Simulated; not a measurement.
**Molecular dynamics of C3H6FNO**

input.yaml

```yaml
crystal:
  periodic: [false, false, false]
  atoms:
    - { symbol: C, position_ang: [-0.057769, -0.749065, -1.128134] }
    - { symbol: C, position_ang: [-0.108409, -0.143746, 0.311371] }
    - { symbol: "N", position_ang: [1.303592, 0.173596, 0.742727] }
    - { symbol: F, position_ang: [-0.752579, -1.026151, 1.190593] }
    - { symbol: C, position_ang: [-0.8861, 1.238644, 0.274602] }
    - { symbol: O, position_ang: [-1.974494, 1.444318, 0.837642] }
    - { symbol: H, position_ang: [0.538444, -1.6711, -1.126865] }
    - { symbol: H, position_ang: [-1.071522, -0.983713, -1.476873] }
    - { symbol: H, position_ang: [0.40403, -0.029262, -1.814714] }
    - { symbol: H, position_ang: [1.792679, -0.761849, 0.781885] }
    - { symbol: H, position_ang: [1.225766, 0.4366, 1.763053] }
    - { symbol: H, position_ang: [-0.336637, 2.016329, -0.321488] }
magnetization:
  spin_polarized: true
basis:
  gaussian: { orbitals: STO-3G }
hamiltonian:
  xc: pbe0
md:
  timestep: 0.5
  n_steps: 197
  ensemble: nvt_nose_hoover
  temperature: 2000.0
  initial_velocities: maxwell_boltzmann
  seed: 555899
  nose_hoover: { tau: 100.0, chain_length: 3 }
```

Command:

```bash
$ dft run input.yaml --threads 1 --pin off --max-ram 2048MiB --backend cpu --events-out ev --progress --plain --runs-dir out
```

It starts from a relaxed structure.

Output, in part (one step line in 2, the closing report, with atoms numbered from 0):

```
md step     0: t =     0.00 fs  T =  2000.0 K  F+E_penalty+E_count = -9326.49274132 eV  E_kin = 2.585200 eV  conserved = -9323.90754135 eV  (29 SCF iters)
md step     2: t =     1.00 fs  T =  1704.7 K  F+E_penalty+E_count = -9326.10007302 eV  E_kin = 2.203514 eV  conserved = -9323.89656552 eV  (33 SCF iters)
md step     4: t =     2.00 fs  T =  1185.8 K  F+E_penalty+E_count = -9325.41785101 eV  E_kin = 1.532705 eV  conserved = -9323.88521400 eV  (33 SCF iters)
md step     6: t =     3.00 fs  T =   946.2 K  F+E_penalty+E_count = -9325.10632656 eV  E_kin = 1.223111 eV  conserved = -9323.88343325 eV  (34 SCF iters)
md step     8: t =     4.00 fs  T =  1084.6 K  F+E_penalty+E_count = -9325.29098472 eV  E_kin = 1.401920 eV  conserved = -9323.88956116 eV  (33 SCF iters)
md step    10: t =     5.00 fs  T =  1319.0 K  F+E_penalty+E_count = -9325.60310097 eV  E_kin = 1.704915 eV  conserved = -9323.89916195 eV  (33 SCF iters)
md step    12: t =     6.00 fs  T =  1236.0 K  F+E_penalty+E_count = -9325.49876448 eV  E_kin = 1.597711 eV  conserved = -9323.90266599 eV  (33 SCF iters)
md step    14: t =     7.00 fs  T =   806.2 K  F+E_penalty+E_count = -9324.92473984 eV  E_kin = 1.042154 eV  conserved = -9323.88479952 eV  (32 SCF iters)
md step    16: t =     8.00 fs  T =   769.5 K  F+E_penalty+E_count = -9324.87245455 eV  E_kin = 0.994632 eV  conserved = -9323.88058360 eV  (33 SCF iters)
md step    18: t =     9.00 fs  T =  1260.8 K  F+E_penalty+E_count = -9325.52853591 eV  E_kin = 1.629755 eV  conserved = -9323.90244944 eV  (32 SCF iters)
md step    20: t =    10.00 fs  T =  1428.8 K  F+E_penalty+E_count = -9325.74631397 eV  E_kin = 1.846886 eV  conserved = -9323.90447345 eV  (32 SCF iters)
md step    22: t =    11.00 fs  T =  1064.4 K  F+E_penalty+E_count = -9325.26295624 eV  E_kin = 1.375869 eV  conserved = -9323.89349472 eV  (33 SCF iters)
md step    24: t =    12.00 fs  T =   611.2 K  F+E_penalty+E_count = -9324.66657593 eV  E_kin = 0.789983 eV  conserved = -9323.88398498 eV  (33 SCF iters)
md step    26: t =    13.00 fs  T =   504.0 K  F+E_penalty+E_count = -9324.52589415 eV  E_kin = 0.651470 eV  conserved = -9323.88254115 eV  (33 SCF iters)
md step    28: t =    14.00 fs  T =   806.7 K  F+E_penalty+E_count = -9324.92434202 eV  E_kin = 1.042767 eV  conserved = -9323.89069504 eV  (33 SCF iters)
md step    30: t =    15.00 fs  T =  1150.0 K  F+E_penalty+E_count = -9325.37809889 eV  E_kin = 1.486500 eV  conserved = -9323.90243256 eV  (32 SCF iters)
md step    32: t =    16.00 fs  T =  1056.7 K  F+E_penalty+E_count = -9325.25518061 eV  E_kin = 1.365908 eV  conserved = -9323.90220003 eV  (32 SCF iters)
md step    34: t =    17.00 fs  T =   656.9 K  F+E_penalty+E_count = -9324.71608769 eV  E_kin = 0.849060 eV  conserved = -9323.88162519 eV  (32 SCF iters)
md step    36: t =    18.00 fs  T =   751.0 K  F+E_penalty+E_count = -9324.83973693 eV  E_kin = 0.970686 eV  conserved = -9323.88505856 eV  (30 SCF iters)
md step    38: t =    19.00 fs  T =  1228.1 K  F+E_penalty+E_count = -9325.47245156 eV  E_kin = 1.587493 eV  conserved = -9323.90325679 eV  (33 SCF iters)
md step    40: t =    20.00 fs  T =  1329.4 K  F+E_penalty+E_count = -9325.59871379 eV  E_kin = 1.718346 eV  conserved = -9323.90183101 eV  (33 SCF iters)
md step    42: t =    21.00 fs  T =   999.9 K  F+E_penalty+E_count = -9325.16019162 eV  E_kin = 1.292507 eV  conserved = -9323.89210116 eV  (34 SCF iters)
md step    44: t =    22.00 fs  T =   649.2 K  F+E_penalty+E_count = -9324.69707786 eV  E_kin = 0.839203 eV  conserved = -9323.88442984 eV  (33 SCF iters)
md step    46: t =    23.00 fs  T =   634.8 K  F+E_penalty+E_count = -9324.67594722 eV  E_kin = 0.820598 eV  conserved = -9323.88363514 eV  (33 SCF iters)
md step    48: t =    24.00 fs  T =   977.5 K  F+E_penalty+E_count = -9325.12652218 eV  E_kin = 1.263544 eV  conserved = -9323.89364345 eV  (33 SCF iters)
md step    50: t =    25.00 fs  T =  1241.1 K  F+E_penalty+E_count = -9325.47533063 eV  E_kin = 1.604298 eV  conserved = -9323.90524977 eV  (33 SCF iters)
md step    52: t =    26.00 fs  T =  1021.1 K  F+E_penalty+E_count = -9325.17780527 eV  E_kin = 1.319900 eV  conserved = -9323.89588172 eV  (33 SCF iters)
md step    54: t =    27.00 fs  T =   747.7 K  F+E_penalty+E_count = -9324.80864373 eV  E_kin = 0.966446 eV  conserved = -9323.88308176 eV  (32 SCF iters)
md step    56: t =    28.00 fs  T =   924.7 K  F+E_penalty+E_count = -9325.04470931 eV  E_kin = 1.195238 eV  conserved = -9323.89323784 eV  (32 SCF iters)
md step    58: t =    29.00 fs  T =  1171.0 K  F+E_penalty+E_count = -9325.36680687 eV  E_kin = 1.513615 eV  conserved = -9323.90087863 eV  (32 SCF iters)
md step    60: t =    30.00 fs  T =  1091.3 K  F+E_penalty+E_count = -9325.25537172 eV  E_kin = 1.410584 eV  conserved = -9323.89686807 eV  (33 SCF iters)
md step    62: t =    31.00 fs  T =   788.7 K  F+E_penalty+E_count = -9324.85334202 eV  E_kin = 1.019534 eV  conserved = -9323.88960513 eV  (33 SCF iters)
md step    64: t =    32.00 fs  T =   572.5 K  F+E_penalty+E_count = -9324.56675592 eV  E_kin = 0.739964 eV  conserved = -9323.88532173 eV  (33 SCF iters)
md step    66: t =    33.00 fs  T =   638.2 K  F+E_penalty+E_count = -9324.65120171 eV  E_kin = 0.824989 eV  conserved = -9323.88726465 eV  (33 SCF iters)
md step    68: t =    34.00 fs  T =   889.4 K  F+E_penalty+E_count = -9324.98169488 eV  E_kin = 1.149582 eV  conserved = -9323.89658523 eV  (33 SCF iters)
md step    70: t =    35.00 fs  T =   965.7 K  F+E_penalty+E_count = -9325.07862339 eV  E_kin = 1.248230 eV  conserved = -9323.89926537 eV  (32 SCF iters)
md step    72: t =    36.00 fs  T =   818.7 K  F+E_penalty+E_count = -9324.87535302 eV  E_kin = 1.058269 eV  conserved = -9323.89023747 eV  (33 SCF iters)
md step    74: t =    37.00 fs  T =   789.7 K  F+E_penalty+E_count = -9324.83556565 eV  E_kin = 1.020819 eV  conserved = -9323.89182278 eV  (33 SCF iters)
md step    76: t =    38.00 fs  T =   883.3 K  F+E_penalty+E_count = -9324.95368432 eV  E_kin = 1.141798 eV  conserved = -9323.89322972 eV  (33 SCF iters)
md step    78: t =    39.00 fs  T =   972.5 K  F+E_penalty+E_count = -9325.06582106 eV  E_kin = 1.257065 eV  conserved = -9323.89502084 eV  (33 SCF iters)
md step    80: t =    40.00 fs  T =   944.9 K  F+E_penalty+E_count = -9325.02351224 eV  E_kin = 1.221441 eV  conserved = -9323.89358526 eV  (34 SCF iters)
md step    82: t =    41.00 fs  T =   830.8 K  F+E_penalty+E_count = -9324.86697931 eV  E_kin = 1.073867 eV  conserved = -9323.88958177 eV  (33 SCF iters)
md step    84: t =    42.00 fs  T =   784.9 K  F+E_penalty+E_count = -9324.80125809 eV  E_kin = 1.014602 eV  conserved = -9323.88771281 eV  (34 SCF iters)
md step    86: t =    43.00 fs  T =   887.9 K  F+E_penalty+E_count = -9324.93209074 eV  E_kin = 1.147730 eV  conserved = -9323.89031505 eV  (34 SCF iters)
md step    88: t =    44.00 fs  T =  1034.8 K  F+E_penalty+E_count = -9325.12125177 eV  E_kin = 1.337622 eV  conserved = -9323.89544306 eV  (34 SCF iters)
md step    90: t =    45.00 fs  T =  1064.4 K  F+E_penalty+E_count = -9325.15043130 eV  E_kin = 1.375844 eV  conserved = -9323.89296678 eV  (33 SCF iters)
md step    92: t =    46.00 fs  T =  1095.3 K  F+E_penalty+E_count = -9325.18228934 eV  E_kin = 1.415842 eV  conserved = -9323.89163262 eV  (33 SCF iters)
md step    94: t =    47.00 fs  T =  1178.0 K  F+E_penalty+E_count = -9325.28710873 eV  E_kin = 1.522739 eV  conserved = -9323.89694451 eV  (33 SCF iters)
md step    96: t =    48.00 fs  T =  1146.3 K  F+E_penalty+E_count = -9325.23398742 eV  E_kin = 1.481673 eV  conserved = -9323.89259601 eV  (32 SCF iters)
md step    98: t =    49.00 fs  T =  1096.0 K  F+E_penalty+E_count = -9325.16055483 eV  E_kin = 1.416737 eV  conserved = -9323.89162160 eV  (32 SCF iters)
md step   100: t =    50.00 fs  T =  1059.0 K  F+E_penalty+E_count = -9325.10530158 eV  E_kin = 1.368807 eV  conserved = -9323.89168591 eV  (32 SCF iters)
md step   102: t =    51.00 fs  T =  1020.6 K  F+E_penalty+E_count = -9325.04595520 eV  E_kin = 1.319248 eV  conserved = -9323.88915006 eV  (32 SCF iters)
md step   104: t =    52.00 fs  T =  1056.2 K  F+E_penalty+E_count = -9325.08459565 eV  E_kin = 1.365222 eV  conserved = -9323.88916947 eV  (32 SCF iters)
md step   106: t =    53.00 fs  T =  1150.1 K  F+E_penalty+E_count = -9325.20281801 eV  E_kin = 1.486660 eV  conserved = -9323.89396817 eV  (32 SCF iters)
md step   108: t =    54.00 fs  T =  1133.1 K  F+E_penalty+E_count = -9325.17319902 eV  E_kin = 1.464652 eV  conserved = -9323.89486593 eV  (33 SCF iters)
md step   110: t =    55.00 fs  T =  1052.7 K  F+E_penalty+E_count = -9325.05228018 eV  E_kin = 1.360728 eV  conserved = -9323.88601354 eV  (33 SCF iters)
md step   112: t =    56.00 fs  T =  1216.0 K  F+E_penalty+E_count = -9325.26429625 eV  E_kin = 1.571782 eV  conserved = -9323.89552359 eV  (32 SCF iters)
md step   114: t =    57.00 fs  T =  1305.0 K  F+E_penalty+E_count = -9325.37464162 eV  E_kin = 1.686802 eV  conserved = -9323.90078193 eV  (33 SCF iters)
md step   116: t =    58.00 fs  T =  1089.9 K  F+E_penalty+E_count = -9325.07639383 eV  E_kin = 1.408843 eV  conserved = -9323.88995644 eV  (33 SCF iters)
md step   118: t =    59.00 fs  T =   928.6 K  F+E_penalty+E_count = -9324.85724372 eV  E_kin = 1.200314 eV  conserved = -9323.88727398 eV  (34 SCF iters)
md step   120: t =    60.00 fs  T =   952.8 K  F+E_penalty+E_count = -9324.88313013 eV  E_kin = 1.231652 eV  conserved = -9323.88937740 eV  (33 SCF iters)
md step   122: t =    61.00 fs  T =  1068.6 K  F+E_penalty+E_count = -9325.02484951 eV  E_kin = 1.381261 eV  conserved = -9323.88979367 eV  (33 SCF iters)
md step   124: t =    62.00 fs  T =  1207.0 K  F+E_penalty+E_count = -9325.19740329 eV  E_kin = 1.560115 eV  conserved = -9323.89302616 eV  (31 SCF iters)
md step   126: t =    63.00 fs  T =  1217.9 K  F+E_penalty+E_count = -9325.20524570 eV  E_kin = 1.574253 eV  conserved = -9323.89712369 eV  (33 SCF iters)
md step   128: t =    64.00 fs  T =  1027.1 K  F+E_penalty+E_count = -9324.93830329 eV  E_kin = 1.327645 eV  conserved = -9323.88644685 eV  (33 SCF iters)
md step   130: t =    65.00 fs  T =  1094.4 K  F+E_penalty+E_count = -9325.01283685 eV  E_kin = 1.414581 eV  conserved = -9323.88296863 eV  (29 SCF iters)
md step   132: t =    66.00 fs  T =  1501.8 K  F+E_penalty+E_count = -9325.54825096 eV  E_kin = 1.941278 eV  conserved = -9323.90312095 eV  (32 SCF iters)
md step   134: t =    67.00 fs  T =  1516.5 K  F+E_penalty+E_count = -9325.55085151 eV  E_kin = 1.960173 eV  conserved = -9323.90052611 eV  (31 SCF iters)
md step   136: t =    68.00 fs  T =  1146.6 K  F+E_penalty+E_count = -9325.04689138 eV  E_kin = 1.482105 eV  conserved = -9323.88655130 eV  (32 SCF iters)
md step   138: t =    69.00 fs  T =   934.6 K  F+E_penalty+E_count = -9324.76116796 eV  E_kin = 1.208075 eV  conserved = -9323.88404022 eV  (32 SCF iters)
md step   140: t =    70.00 fs  T =  1013.2 K  F+E_penalty+E_count = -9324.85886309 eV  E_kin = 1.309687 eV  conserved = -9323.88889720 eV  (32 SCF iters)
md step   142: t =    71.00 fs  T =  1176.5 K  F+E_penalty+E_count = -9325.06223368 eV  E_kin = 1.520702 eV  conserved = -9323.89136913 eV  (32 SCF iters)
md step   144: t =    72.00 fs  T =  1259.7 K  F+E_penalty+E_count = -9325.16187293 eV  E_kin = 1.628233 eV  conserved = -9323.89491513 eV  (33 SCF iters)
md step   146: t =    73.00 fs  T =  1124.2 K  F+E_penalty+E_count = -9324.97438066 eV  E_kin = 1.453121 eV  conserved = -9323.89387659 eV  (33 SCF iters)
md step   148: t =    74.00 fs  T =   923.9 K  F+E_penalty+E_count = -9324.69172551 eV  E_kin = 1.194218 eV  conserved = -9323.87969979 eV  (32 SCF iters)
md step   150: t =    75.00 fs  T =  1186.1 K  F+E_penalty+E_count = -9325.02856590 eV  E_kin = 1.533207 eV  conserved = -9323.88732448 eV  (32 SCF iters)
md step   152: t =    76.00 fs  T =  1621.6 K  F+E_penalty+E_count = -9325.59362910 eV  E_kin = 2.096121 eV  conserved = -9323.90317713 eV  (33 SCF iters)
md step   154: t =    77.00 fs  T =  1582.0 K  F+E_penalty+E_count = -9325.51968514 eV  E_kin = 2.044913 eV  conserved = -9323.89623942 eV  (33 SCF iters)
md step   156: t =    78.00 fs  T =  1267.3 K  F+E_penalty+E_count = -9325.08685056 eV  E_kin = 1.638160 eV  conserved = -9323.88393450 eV  (32 SCF iters)
md step   158: t =    79.00 fs  T =  1173.2 K  F+E_penalty+E_count = -9324.95322965 eV  E_kin = 1.516478 eV  conserved = -9323.88365057 eV  (33 SCF iters)
md step   160: t =    80.00 fs  T =  1340.5 K  F+E_penalty+E_count = -9325.16279756 eV  E_kin = 1.732695 eV  conserved = -9323.88920454 eV  (33 SCF iters)
md step   162: t =    81.00 fs  T =  1520.6 K  F+E_penalty+E_count = -9325.38486055 eV  E_kin = 1.965493 eV  conserved = -9323.89256207 eV  (32 SCF iters)
md step   164: t =    82.00 fs  T =  1516.3 K  F+E_penalty+E_count = -9325.36766235 eV  E_kin = 1.959930 eV  conserved = -9323.89599813 eV  (30 SCF iters)
md step   166: t =    83.00 fs  T =  1239.5 K  F+E_penalty+E_count = -9324.98872353 eV  E_kin = 1.602240 eV  conserved = -9323.88840672 eV  (32 SCF iters)
md step   168: t =    84.00 fs  T =  1088.2 K  F+E_penalty+E_count = -9324.77033430 eV  E_kin = 1.406644 eV  conserved = -9323.87678291 eV  (32 SCF iters)
md step   170: t =    85.00 fs  T =  1459.5 K  F+E_penalty+E_count = -9325.25402065 eV  E_kin = 1.886509 eV  conserved = -9323.89298611 eV  (32 SCF iters)
md step   172: t =    86.00 fs  T =  1758.0 K  F+E_penalty+E_count = -9325.63231688 eV  E_kin = 2.272340 eV  conserved = -9323.90164808 eV  (32 SCF iters)
md step   174: t =    87.00 fs  T =  1548.9 K  F+E_penalty+E_count = -9325.33646260 eV  E_kin = 2.002118 eV  conserved = -9323.89258501 eV  (33 SCF iters)
md step   176: t =    88.00 fs  T =  1172.9 K  F+E_penalty+E_count = -9324.82558421 eV  E_kin = 1.516092 eV  conserved = -9323.88103721 eV  (33 SCF iters)
md step   178: t =    89.00 fs  T =  1096.7 K  F+E_penalty+E_count = -9324.71861352 eV  E_kin = 1.417589 eV  conserved = -9323.88351945 eV  (34 SCF iters)
md step   180: t =    90.00 fs  T =  1249.8 K  F+E_penalty+E_count = -9324.91209584 eV  E_kin = 1.615556 eV  conserved = -9323.89059274 eV  (33 SCF iters)
md step   182: t =    91.00 fs  T =  1310.7 K  F+E_penalty+E_count = -9324.98144808 eV  E_kin = 1.694270 eV  conserved = -9323.89401638 eV  (33 SCF iters)
md step   184: t =    92.00 fs  T =  1101.6 K  F+E_penalty+E_count = -9324.69852381 eV  E_kin = 1.423991 eV  conserved = -9323.89347460 eV  (34 SCF iters)
md step   186: t =    93.00 fs  T =   746.1 K  F+E_penalty+E_count = -9324.21563518 eV  E_kin = 0.964364 eV  conserved = -9323.87929314 eV  (31 SCF iters)
md step   188: t =    94.00 fs  T =   824.9 K  F+E_penalty+E_count = -9324.31103949 eV  E_kin = 1.066265 eV  conserved = -9323.88019707 eV  (34 SCF iters)
md step   190: t =    95.00 fs  T =  1290.1 K  F+E_penalty+E_count = -9324.91972074 eV  E_kin = 1.667592 eV  conserved = -9323.89811638 eV  (34 SCF iters)
md step   192: t =    96.00 fs  T =  1427.2 K  F+E_penalty+E_count = -9325.08284786 eV  E_kin = 1.844804 eV  conserved = -9323.89789631 eV  (34 SCF iters)
md step   194: t =    97.00 fs  T =  1143.7 K  F+E_penalty+E_count = -9324.69354436 eV  E_kin = 1.478363 eV  conserved = -9323.88795266 eV  (34 SCF iters)
md step   196: t =    98.00 fs  T =   869.6 K  F+E_penalty+E_count = -9324.32072753 eV  E_kin = 1.124104 eV  conserved = -9323.87920756 eV  (33 SCF iters)
md step   197: t =    98.50 fs  T =   868.3 K  F+E_penalty+E_count = -9324.31607626 eV  E_kin = 1.122383 eV  conserved = -9323.88058914 eV  (30 SCF iters)
Total energy: -9324.31609276 eV, -342.6622961604 hartree
Atom 0 at     0.135257    -1.013822    -1.182789 Å, force    -4.714401     2.225066     4.617428 eV/Å
Atom 1 at    -0.095779    -0.183934     0.195098 Å, force     1.272993     2.268218    -0.428906 eV/Å
Atom 2 at     1.381439     0.220718     0.737034 Å, force    -1.945618     0.496324     4.095753 eV/Å
Atom 3 at    -0.890494    -0.911251     1.050997 Å, force     0.440374    -0.702572     0.416431 eV/Å
Atom 4 at    -1.072200     1.343822     0.219164 Å, force     2.380531    -2.125068    -0.818325 eV/Å
Atom 5 at    -1.875871     1.413198     1.154401 Å, force    -0.160866     0.354715    -0.284425 eV/Å
Atom 6 at     0.673330    -1.858620    -0.986901 Å, force     1.981735    -3.161443     0.755985 eV/Å
Atom 7 at    -0.904806    -1.237645    -1.363867 Å, force    -0.446651    -0.785305    -1.228248 eV/Å
Atom 8 at     0.555510    -0.461857    -1.918075 Å, force     1.729911     2.531061    -3.102088 eV/Å
Atom 9 at     1.731912    -0.633283     1.502010 Å, force    -1.770939     2.730559    -2.418261 eV/Å
Atom 10 at     1.047217     1.088176     1.501529 Å, force     1.518843    -3.192795    -2.185129 eV/Å
Atom 11 at    -0.831150     2.164148    -0.549837 Å, force    -0.285912    -0.638758     0.579786 eV/Å
Dipole moment:     0.030264    -0.020109    -0.080427 e Å
```

The run went to its last step. The conserved energy stayed within 2.8 meV per atom of its start (net change 2.2 meV per atom), so the integration is sound. The mean temperature of the second half is 40 % below the set value. A run of 0.099 ps of so small a system gives no equilibrium averages. Limits of this set-up: minimal basis.

The same pairs are bonded in the first frame and the last. Pairs count as bonded within 1.25 times the sum of covalent radii (0.12 Å more for H–H).

Last frame:

```xyz
12
Properties=species:S:1:pos:R:3
C 0.135 -1.014 -1.183
C -0.096 -0.184 0.195
N 1.381 0.221 0.737
F -0.890 -0.911 1.051
C -1.072 1.344 0.219
O -1.876 1.413 1.154
H 0.673 -1.859 -0.987
H -0.905 -1.238 -1.364
H 0.555 -0.462 -1.918
H 1.732 -0.633 1.502
H 1.047 1.088 1.502
H -0.831 2.164 -0.550
```

Time of the run: 13 min on 1 thread of Arm Neoverse V1, with other jobs on the host.
